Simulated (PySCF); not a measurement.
# C2H4O (oxirane): levels of theory compared

Aim: a comparison of 6 runs (B3LYP/6-31G*, CAM-B3LYP/def2-SVPD, PBE0/def2-SVPD, SVWN5/def2-SVPD, wB97M-V/def2-SVPD, CCSD(T)/def2-SVPD) of C2H4O (oxirane). 

Program for the calculation: PySCF 2.14.0.

1 further run of the same task is left out (set aside as unsound or not needed).

### Step 1. The structure to begin with

C2H4O: 7 atoms, total charge 0, spin state singlet. SMILES: `C1CO1`. The shape is that of a PBE0-D4/def2-TZVP optimisation.

Bond lengths: C1–C2 1.458 Å, C1–O3 1.416 Å, C2–O3 1.416 Å, C1–H4 1.087 Å, C1–H5 1.087 Å, C2–H6 1.087 Å, C2–H7 1.087 Å. Some angles: C1–C2–O3 59.0°, C2–C1–O3 59.0°, C1–O3–C2 62.0°, C1–C2–H6 119.5°, C1–C2–H7 119.5°, O3–C2–H6 115.3°, O3–C2–H7 115.3°, C2–C1–H4 119.5°, C2–C1–H5 119.5°, O3–C1–H4 115.3°.

### Step 2. A single-point energy at B3LYP/6-31G(d) (spherical functions) (run 1)

input.py reads:

```python
from pyscf import gto, dft

mol = gto.Mole()
mol.atom = [
    ('C', (-0.604500, -0.272900, -0.303700)),
    ('C', (0.650000, 0.164200, 0.297000)),
    ('O', (-0.339900, 1.100600, -0.086300)),
    ('H', (-0.619200, -0.584700, -1.344900)),
    ('H', (-1.378400, -0.703100, 0.326900)),
    ('H', (0.797000, 0.054800, 1.368500)),
    ('H', (1.556200, 0.173200, -0.303300)),
]
mol.max_memory = 1860
mol.verbose = 3
mol.basis = '6-31g*'
mol.build()

ks = dft.RKS(mol)
ks.xc = 'b3lyp'
ks.conv_tol = 1e-10
ks.grids.level = 5
ks.kernel()
if not ks.converged:
    ks = ks.newton().run(ks.mo_coeff, ks.mo_occ)

e_tot = ks.e_tot
print(f'total energy: {e_tot:.8f} hartree')
```

Command:

```
$ OMP_NUM_THREADS=1 python input.py
```

The log of the run:

```text
converged SCF energy = -153.782999922548
total energy: -153.78299992 hartree
```

It took 20 s on 1 thread of Intel Xeon at 2.50GHz (Skylake/Cascade Lake), shared host; peak memory 0.28 GiB.

### Step 3. The energy at CAM-B3LYP/def2-SVPD (run 2)

start.xyz reads:

```xyz
7
C2H4O
C     -0.604500    -0.272900    -0.303700
C      0.650000     0.164200     0.297000
O     -0.339900     1.100600    -0.086300
H     -0.619200    -0.584700    -1.344900
H     -1.378400    -0.703100     0.326900
H      0.797000     0.054800     1.368500
H      1.556200     0.173200    -0.303300
```

job.py reads:

```python
from pyscf import gto, dft

mol = gto.Mole()
mol.atom = 'start.xyz'
mol.verbose = 4
mol.max_memory = 1860
mol.charge = 0
mol.basis = 'def2-svpd'
mol.build()

calc0 = dft.RKS(mol, xc='cam-b3lyp')
calc0.conv_tol = 1e-10
calc0.grids.level = 5
calc0.kernel()
if not calc0.converged:
    calc0 = calc0.newton().run(calc0.mo_coeff, calc0.mo_occ)

e_tot = calc0.e_tot
print('E(%s) = %.9f' % ('CAM-B3LYP', e_tot))
```

Command:

```
$ OMP_NUM_THREADS=1 python job.py
```

The log of the run:

```text
PySCF version 2.14.0

[... 73 lines left out ...]
converged SCF energy = -153.611688298962
E(CAM-B3LYP) = -153.611688299
```

It took 68 s on 1 thread of Intel Xeon at 2.50GHz (Skylake/Cascade Lake), shared host; peak memory 0.46 GiB.

Runs 3 to 4 aren't shown in full; the table further down has their settings and results.

### Step 4. The energy at wB97M-V/def2-SVPD (run 5)

run.py reads:

```python
from pyscf import gto, dft

mol = gto.M(
    atom=[
    ('C', (-0.604500, -0.272900, -0.303700)),
    ('C', (0.650000, 0.164200, 0.297000)),
    ('O', (-0.339900, 1.100600, -0.086300)),
    ('H', (-0.619200, -0.584700, -1.344900)),
    ('H', (-1.378400, -0.703100, 0.326900)),
    ('H', (0.797000, 0.054800, 1.368500)),
    ('H', (1.556200, 0.173200, -0.303300)),
],
    charge=0,
    basis='def2-svpd',
    verbose=3,
    max_memory=1860,
)

calc0 = dft.RKS(mol, xc='wb97m-v')
calc0.nlcgrids.level = 1
calc0.conv_tol = 1e-10
calc0.grids.level = 5
calc0.kernel()
if not calc0.converged:
    calc0 = calc0.newton().run(calc0.mo_coeff, calc0.mo_occ)

e_tot = calc0.e_tot
print('E(%s) = %.9f' % ('WB97M-V', e_tot))
```

Command:

```
$ OMP_NUM_THREADS=1 python run.py
```

The log of the run:

```text
converged SCF energy = -153.614748331053
E(WB97M-V) = -153.614748331
```

Run time: 3.1 min. Hardware: 1 thread of Intel Xeon at 2.50GHz (Skylake/Cascade Lake), shared host; peak memory 0.51 GiB.

### Step 5. The energy at CCSD(T)/def2-SVPD (run 6)

calc.py reads:

```python
# C1CO1
from pyscf import gto, scf, cc

system = gto.M(
    atom=[
    ('C', (-0.604500, -0.272900, -0.303700)),
    ('C', (0.650000, 0.164200, 0.297000)),
    ('O', (-0.339900, 1.100600, -0.086300)),
    ('H', (-0.619200, -0.584700, -1.344900)),
    ('H', (-1.378400, -0.703100, 0.326900)),
    ('H', (0.797000, 0.054800, 1.368500)),
    ('H', (1.556200, 0.173200, -0.303300)),
],
    spin=0,
    max_memory=1860,
    verbose=3,
    basis='def2-svpd',
)

mf = scf.RHF(system)
mf.conv_tol = 1e-10
mf.kernel()
if not mf.converged:
    mf = mf.newton().run(mf.mo_coeff, mf.mo_occ)

mycc = cc.CCSD(mf, frozen=3)
mycc.kernel()
e_t = mycc.ccsd_t()
energy = mycc.e_tot + e_t
print(f'total energy: {energy:.8f} hartree')
```

Command:

```
$ OMP_NUM_THREADS=1 python calc.py
```

The log of the run:

```text
converged SCF energy = -152.761090917061
E(CCSD) = -153.2667633050552  E_corr = -0.5056723879939127
CCSD(T) correction = -0.0168020692613939
total energy: -153.28356537 hartree
```

Run time: 57 s. Hardware: 1 thread of Intel Xeon at 2.50GHz (Skylake/Cascade Lake), shared host; peak memory 0.56 GiB.

### Step 6. All runs side by side

```tsv
run	level	nlc grid	integration grid	energy (Eh)	dipole moment (D) of the reference	HOMO energy (eV)	LUMO energy (eV)	wall time
1	B3LYP/6-31G* (spherical functions)	–	5	-153.783000	1.90	-7.26	2.90	20 s
2	CAM-B3LYP/def2-SVPD	–	5	-153.611688	2.01	-9.49	1.53	68 s
3	PBE0/def2-SVPD	–	5	-153.509667	1.92	-8.01	0.97	51 s
4	SVWN5/def2-SVPD	–	5	-152.413118	1.84	-6.42	0.31	22 s
5	wB97M-V/def2-SVPD	1	5	-153.614748	1.97	-10.47	1.87	3.1 min
6	CCSD(T)/def2-SVPD	–	–	-153.283565	2.24	-12.37	2.76	57 s
```

### Step 7. Summary of results

| quantity | value |
| --- | --- |
| run 6: total energy | -153.28357 Eh |
| run 6: dipole moment (Hartree–Fock density) | 2.24 D |
| run 6: HOMO energy (Hartree–Fock orbitals) | -12.37 eV |
| run 6: LUMO energy (Hartree–Fock orbitals) | 2.76 eV |
| run 6: HOMO–LUMO gap (Hartree–Fock orbitals) | 15.12 eV |
| run 6: correlation energy (3 core orbitals frozen) | -522.5 mEh |
| run 6: (T) correction | -16.80 mEh |
| run 6: T1 diagnostic | 0.012 |

In words: Over runs 1, 2, 3, 4, 5 the dipole moment (its size) runs from 1.84 D (SVWN5/def2-SVPD) to 2.01 D (CAM-B3LYP/def2-SVPD). Over runs 1, 2, 3, 4, 5 the HOMO–LUMO gap runs from 6.73 eV (SVWN5/def2-SVPD) to 12.34 eV (wB97M-V/def2-SVPD). Totals of different functionals can't be ranked against each other. All runs together took 6.7 min, the longest 3.1 min.
